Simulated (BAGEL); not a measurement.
# One shape, several levels: doublet [PHF3]2+

Aim: a comparison of 6 runs (UHF/STO-3G, UHF/3-21G, ROHF/6-31G*, UHF/6-31G*, ROHF/def2-SVPD, UHF/def2-SVPD) of doublet [PHF3]2+. 

The calculation is run with BAGEL 1.2.2.

1 further run of the same task is left out (set aside as unsound or not needed).

## (1) The system as given

The species is [PHF3]2+ (5 atoms), meant as a doublet with charge +2. SMILES of the parent species: `F[PH+](F)F`. The shape is that of a GFN2-xTB optimisation. That shape belongs to the parent species and isn't relaxed for this state.

Bond lengths: F1–P2 1.523 Å, P2–F3 1.524 Å, P2–F4 1.524 Å, P2–H5 1.373 Å. Angles: F1–P2–F3 103.7°, F1–P2–F4 103.7°, F3–P2–F4 103.7°, F1–P2–H5 114.8°, F3–P2–H5 114.7°, F4–P2–H5 114.8°.

## (2) A single-point energy at UHF/STO-3G (density fitting with qzvpp-jkfit) (run 1)

job.json

```json
{ "bagel" : [

{
  "title" : "molecule",
  "basis" : "sto-3g",
  "df_basis" : "qzvpp-jkfit",
  "angstrom" : "true",
  "geometry" : [
    { "atom" : "F", "xyz" : [      -0.656630,      -0.057650,       1.326690 ] },
    { "atom" : "P", "xyz" : [       0.069480,       0.083300,      -0.005190 ] },
    { "atom" : "F", "xyz" : [       0.694150,      -1.289710,      -0.222090 ] },
    { "atom" : "F", "xyz" : [      -1.059590,       0.131070,      -1.027050 ] },
    { "atom" : "H", "xyz" : [       0.952580,       1.133000,      -0.072370 ] }
  ]
},

{ "title" : "uhf", "charge" : 2, "nopen" : 1 },

{ "title" : "print", "file" : "orbitals.molden", "orbitals" : "true" }

]}
```

The run is started by

```bash
BAGEL_NUM_THREADS=1 BAGEL job.json > job.out
```

The program printed:

```text
* using 1 threads per process

  ===============================================================
  ===============================================================

  *** Geometry ***

  { "atom" : "F", "xyz" : [     -1.240851,     -0.108943,      2.507081 ] },
  { "atom" : "P", "xyz" : [      0.131298,      0.157414,     -0.009808 ] },
  { "atom" : "F", "xyz" : [      1.311753,     -2.437199,     -0.419689 ] },
  { "atom" : "F", "xyz" : [     -2.002335,      0.247686,     -1.940843 ] },
  { "atom" : "H", "xyz" : [      1.800115,      2.141060,     -0.136759 ] },

  Number of auxiliary basis functions:      377

  Since a DF basis is specified, we compute 2- and 3-index integrals:
    o Being stored without compression. Storage requirement is 0.002 GB

  Number of basis functions:       25
  Number of electrons      :       43

    * METHOD: MOLECULE                             0.08

  *** Open-shell HF ***

  === Nuclear Repulsion ===
   205.9592176132

      * DIIS with orbital gradients will be used.

  === UHF iteration (sto-3g) ===
      0       -630.36804983          0.05334033           0.02
      1       -630.55607757          0.01538553           0.02
      2       -630.57016098          0.00352348           0.02
      3       -630.57223570          0.00140361           0.02
      4       -630.57327576          0.00048018           0.02
      5       -630.57352845          0.00020302           0.02
      6       -630.57357840          0.00012694           0.02
      7       -630.57358510          0.00014547           0.02
      8       -630.57357420          0.00010106           0.02
      9       -630.57357128          0.00004642           0.02
     10       -630.57357249          0.00001589           0.02
     11       -630.57357250          0.00000724           0.02
     12       -630.57357252          0.00000477           0.02
     13       -630.57357254          0.00000466           0.02
     14       -630.57357255          0.00000482           0.02
     15       -630.57357254          0.00000439           0.02
[... 32 lines of this table left out ...]
     48       -630.57357268          0.00000001           0.02
     49       -630.57357268          0.00000001           0.02
     50       -630.57357268          0.00000001           0.02
     51       -630.57357268          0.00000001           0.02
     52       -630.57357268          0.00000001           0.02
     53       -630.57357268          0.00000001           0.02
     54       -630.57357268          0.00000001           0.02
     55       -630.57357268          0.00000001           0.02
    * SCF iteration converged.

    * S^2 (UHF) is 0.8296

    * Permanent dipole moment:
           (   -1.134356,    -1.352927,     0.085646) a.u.

    * METHOD: UHF                                  1.20

    * METHOD: PRINT                                0.00

  ===============================================================
```

Run time: 1.4 s. Hardware: 1 thread of Arm Neoverse V2, shared host.

## (3) A single-point energy at UHF/3-21G (density fitting with qzvpp-jkfit) (run 2)

hf.json

```json
{ "bagel": [

{
  "title": "molecule",
  "basis": "3-21g",
  "df_basis": "qzvpp-jkfit",
  "angstrom": true,
  "geometry": [
    { "atom": "F", "xyz": [      -0.656630,      -0.057650,       1.326690 ] },
    { "atom": "P", "xyz": [       0.069480,       0.083300,      -0.005190 ] },
    { "atom": "F", "xyz": [       0.694150,      -1.289710,      -0.222090 ] },
    { "atom": "F", "xyz": [      -1.059590,       0.131070,      -1.027050 ] },
    { "atom": "H", "xyz": [       0.952580,       1.133000,      -0.072370 ] }
  ]
},

{
  "title": "uhf",
  "charge": 2,
  "nopen": 1
},

{
  "title": "print",
  "file": "orbitals.molden",
  "orbitals": true
}

]}
```

The run is started by

```bash
BAGEL_NUM_THREADS=1 BAGEL hf.json > hf.out
```

The program printed:

```text
* using 1 threads per process

  ===============================================================
  ===============================================================

  *** Geometry ***

  { "atom" : "F", "xyz" : [     -1.240851,     -0.108943,      2.507081 ] },
  { "atom" : "P", "xyz" : [      0.131298,      0.157414,     -0.009808 ] },
  { "atom" : "F", "xyz" : [      1.311753,     -2.437199,     -0.419689 ] },
  { "atom" : "F", "xyz" : [     -2.002335,      0.247686,     -1.940843 ] },
  { "atom" : "H", "xyz" : [      1.800115,      2.141060,     -0.136759 ] },

  Number of auxiliary basis functions:      377

  Since a DF basis is specified, we compute 2- and 3-index integrals:
    o Being stored without compression. Storage requirement is 0.005 GB

  Number of basis functions:       42
  Number of electrons      :       43

    * METHOD: MOLECULE                             0.08

  *** Open-shell HF ***

  === Nuclear Repulsion ===
   205.9592176132

      * DIIS with orbital gradients will be used.

  === UHF iteration (3-21g) ===
      0       -634.80075317          0.06565948           0.04
      1       -635.00111704          0.04650939           0.04
      2       -635.04841423          0.02961708           0.04
      3       -635.07685994          0.00189388           0.04
      4       -635.07837076          0.00083774           0.04
      5       -635.07870379          0.00041783           0.04
      6       -635.07881952          0.00014202           0.04
      7       -635.07882800          0.00009394           0.04
      8       -635.07882989          0.00007285           0.04
      9       -635.07883364          0.00009461           0.04
     10       -635.07883033          0.00007893           0.04
     11       -635.07882654          0.00005058           0.04
     12       -635.07882544          0.00001800           0.04
     13       -635.07882578          0.00001107           0.04
     14       -635.07882586          0.00000611           0.04
     15       -635.07882588          0.00000414           0.04
     16       -635.07882588          0.00000206           0.04
     17       -635.07882588          0.00000237           0.04
     18       -635.07882588          0.00000235           0.04
     19       -635.07882587          0.00000176           0.04
     20       -635.07882587          0.00000130           0.04
     21       -635.07882587          0.00000116           0.03
     22       -635.07882588          0.00000086           0.04
     23       -635.07882588          0.00000076           0.04
     24       -635.07882588          0.00000043           0.04
     25       -635.07882588          0.00000031           0.04
     26       -635.07882588          0.00000024           0.04
     27       -635.07882588          0.00000013           0.04
     28       -635.07882588          0.00000005           0.04
     29       -635.07882588          0.00000004           0.04
     30       -635.07882588          0.00000004           0.04
     31       -635.07882588          0.00000004           0.04
     32       -635.07882588          0.00000004           0.04
     33       -635.07882588          0.00000004           0.04
     34       -635.07882588          0.00000004           0.04
     35       -635.07882588          0.00000003           0.04
     36       -635.07882588          0.00000003           0.04
     37       -635.07882588          0.00000003           0.04
     38       -635.07882588          0.00000003           0.04
     39       -635.07882588          0.00000002           0.04
     40       -635.07882588          0.00000001           0.04
     41       -635.07882588          0.00000001           0.04
    * SCF iteration converged.

    * S^2 (UHF) is 0.8062

    * Permanent dipole moment:
           (   -1.576656,    -1.881519,     0.118832) a.u.

    * METHOD: UHF                                  1.58

    * METHOD: PRINT                                0.00

  ===============================================================
```

Wall time 1.8 s (1 thread of Arm Neoverse V2, shared host).

Run 3 isn't shown in full; the table further down has it.

## (4) A single-point energy at UHF/6-31G(d) (density fitting with qzvpp-jkfit, spherical functions) (run 4)

input.json

```json
{ "bagel": [

{
  "title": "molecule",
  "basis": "6-31gs.json",
  "df_basis": "qzvpp-jkfit",
  "angstrom": true,
  "geometry": [
    { "atom": "F", "xyz": [   -0.656630,   -0.057650,    1.326690 ] },
    { "atom": "P", "xyz": [    0.069480,    0.083300,   -0.005190 ] },
    { "atom": "F", "xyz": [    0.694150,   -1.289710,   -0.222090 ] },
    { "atom": "F", "xyz": [   -1.059590,    0.131070,   -1.027050 ] },
    { "atom": "H", "xyz": [    0.952580,    1.133000,   -0.072370 ] }
  ]
},
{ "title": "uhf", "charge": 2, "nopen": 1 },
{ "title": "print", "file": "orbitals.molden", "orbitals": true }

]}
```

The basis set 6-31G* is read from a file made from the Basis Set Exchange's data (not shown).

The run is started by

```bash
BAGEL_NUM_THREADS=1 BAGEL input.json > input.out
```

The program printed:

```text
* using 1 threads per process

  ===============================================================
  ===============================================================

  *** Geometry ***

  { "atom" : "F", "xyz" : [     -1.240851,     -0.108943,      2.507081 ] },
  { "atom" : "P", "xyz" : [      0.131298,      0.157414,     -0.009808 ] },
  { "atom" : "F", "xyz" : [      1.311753,     -2.437199,     -0.419689 ] },
  { "atom" : "F", "xyz" : [     -2.002335,      0.247686,     -1.940843 ] },
  { "atom" : "H", "xyz" : [      1.800115,      2.141060,     -0.136759 ] },

  Number of auxiliary basis functions:      377

  Since a DF basis is specified, we compute 2- and 3-index integrals:
    o Being stored without compression. Storage requirement is 0.012 GB

  Number of basis functions:       62
  Number of electrons      :       43

    * METHOD: MOLECULE                             0.11

  *** Open-shell HF ***

  === Nuclear Repulsion ===
   205.9592176132

      * DIIS with orbital gradients will be used.

  === UHF iteration (6-31gs.json) ===
      0       -638.14746044          0.06573414           0.06
      1       -638.33515339          0.04855809           0.06
      2       -638.41087123          0.03388521           0.06
      3       -638.48504609          0.00131820           0.06
      4       -638.48623470          0.00056023           0.06
      5       -638.48666428          0.00035812           0.06
      6       -638.48686569          0.00023845           0.06
      7       -638.48695394          0.00012637           0.06
      8       -638.48696708          0.00005739           0.06
      9       -638.48696942          0.00004335           0.06
     10       -638.48697113          0.00003759           0.06
     11       -638.48697159          0.00003840           0.06
     12       -638.48697125          0.00003781           0.07
     13       -638.48696994          0.00003392           0.06
     14       -638.48696712          0.00001227           0.06
     15       -638.48696708          0.00001020           0.06
[... 26 lines of this table left out ...]
     42       -638.48696690          0.00000002           0.06
     43       -638.48696690          0.00000003           0.06
     44       -638.48696690          0.00000002           0.06
     45       -638.48696690          0.00000002           0.06
     46       -638.48696690          0.00000002           0.06
     47       -638.48696690          0.00000002           0.06
     48       -638.48696690          0.00000001           0.06
     49       -638.48696690          0.00000001           0.06
    * SCF iteration converged.

    * S^2 (UHF) is 0.8014

    * Permanent dipole moment:
           (   -1.508722,    -1.802896,     0.113283) a.u.

    * METHOD: UHF                                  3.14

    * METHOD: PRINT                                0.01

  ===============================================================
```

Wall time 3.6 s (1 thread of Arm Neoverse V2, shared host).

Run 5 isn't shown in full; the table further down has it.

## (5) A single-point energy at UHF/def2-SVPD (density fitting with qzvpp-jkfit) (run 6)

input.json

```json
{ "bagel": [

{
  "title": "molecule",
  "basis": "def2-svpd.json",
  "df_basis": "qzvpp-jkfit",
  "angstrom": "true",
  "geometry": [
    { "atom": "F", "xyz": [      -0.656630,      -0.057650,       1.326690 ] },
    { "atom": "P", "xyz": [       0.069480,       0.083300,      -0.005190 ] },
    { "atom": "F", "xyz": [       0.694150,      -1.289710,      -0.222090 ] },
    { "atom": "F", "xyz": [      -1.059590,       0.131070,      -1.027050 ] },
    { "atom": "H", "xyz": [       0.952580,       1.133000,      -0.072370 ] }
  ]
},

{ "title": "uhf", "charge": 2, "nopen": 1 },

{ "title": "print", "file": "orbitals.molden", "orbitals": "true" }

]}
```

The basis set def2-SVPD is read from a file made from the Basis Set Exchange's data (not shown).

The run is started by

```bash
BAGEL_NUM_THREADS=1 BAGEL input.json > input.out
```

The program printed:

```text
* using 1 threads per process

  ===============================================================
  ===============================================================

  *** Geometry ***

  { "atom" : "F", "xyz" : [     -1.240851,     -0.108943,      2.507081 ] },
  { "atom" : "P", "xyz" : [      0.131298,      0.157414,     -0.009808 ] },
  { "atom" : "F", "xyz" : [      1.311753,     -2.437199,     -0.419689 ] },
  { "atom" : "F", "xyz" : [     -2.002335,      0.247686,     -1.940843 ] },
  { "atom" : "H", "xyz" : [      1.800115,      2.141060,     -0.136759 ] },

  Number of auxiliary basis functions:      377

  Since a DF basis is specified, we compute 2- and 3-index integrals:
    o Being stored without compression. Storage requirement is 0.031 GB

  Number of basis functions:      101
  Number of electrons      :       43

    * METHOD: MOLECULE                             0.12

  *** Open-shell HF ***

  === Nuclear Repulsion ===
   205.9592176132

      * DIIS with orbital gradients will be used.

  === UHF iteration (def2-svpd.json) ===
      0       -637.61189823          0.06203077           0.11
      1       -637.86265416          0.05285112           0.11
      2       -638.00983335          0.03643401           0.11
      3       -638.16586431          0.00158441           0.11
      4       -638.16772182          0.00056964           0.10
      5       -638.16827879          0.00033452           0.11
      6       -638.16858303          0.00023016           0.11
      7       -638.16873588          0.00014311           0.11
      8       -638.16877824          0.00006490           0.11
      9       -638.16878211          0.00004045           0.11
     10       -638.16878410          0.00002425           0.11
     11       -638.16878492          0.00002480           0.11
     12       -638.16878559          0.00002602           0.11
     13       -638.16878425          0.00002315           0.11
     14       -638.16878195          0.00001372           0.11
     15       -638.16878175          0.00001273           0.11
[... 24 lines of this table left out ...]
     40       -638.16878114          0.00000011           0.11
     41       -638.16878114          0.00000010           0.11
     42       -638.16878114          0.00000010           0.11
     43       -638.16878114          0.00000008           0.11
     44       -638.16878114          0.00000003           0.11
     45       -638.16878114          0.00000002           0.11
     46       -638.16878114          0.00000001           0.13
     47       -638.16878114          0.00000001           0.13
    * SCF iteration converged.

    * S^2 (UHF) is 0.8056

    * Permanent dipole moment:
           (   -1.500772,    -1.793401,     0.112683) a.u.

    * METHOD: UHF                                  5.31

    * METHOD: PRINT                                0.02

  ===============================================================
```

Run time: 5.7 s. Hardware: 1 thread of Arm Neoverse V2, shared host; peak memory 0.11 GiB.

## (6) All runs side by side

| run | level | energy (Eh) | ⟨S²⟩ | wall time |
| --- | --- | --- | --- | --- |
| 1 | UHF/STO-3G (density fitting with qzvpp-jkfit) | -630.573573 | 0.830 | 1.4 s |
| 2 | UHF/3-21G (density fitting with qzvpp-jkfit) | -635.078826 | 0.806 | 1.8 s |
| 3 | ROHF/6-31G* (density fitting with qzvpp-jkfit, spherical functions) | -638.475329 | 0.750 | 1.8 s |
| 4 | UHF/6-31G* (density fitting with qzvpp-jkfit, spherical functions) | -638.486967 | 0.801 | 3.6 s |
| 5 | ROHF/def2-SVPD (density fitting with qzvpp-jkfit) | -638.156925 | 0.750 | 3.3 s |
| 6 | UHF/def2-SVPD (density fitting with qzvpp-jkfit) | -638.168781 | 0.806 | 5.7 s |

## (7) What came out

| quantity | value |
| --- | --- |
| run 6: total energy | -638.16878 Eh |
| run 6: ⟨S²⟩ | 0.806 |

**Reading.** In run 1 the basis is minimal, so the values are rough. All runs together took 18 s, the longest 5.7 s.
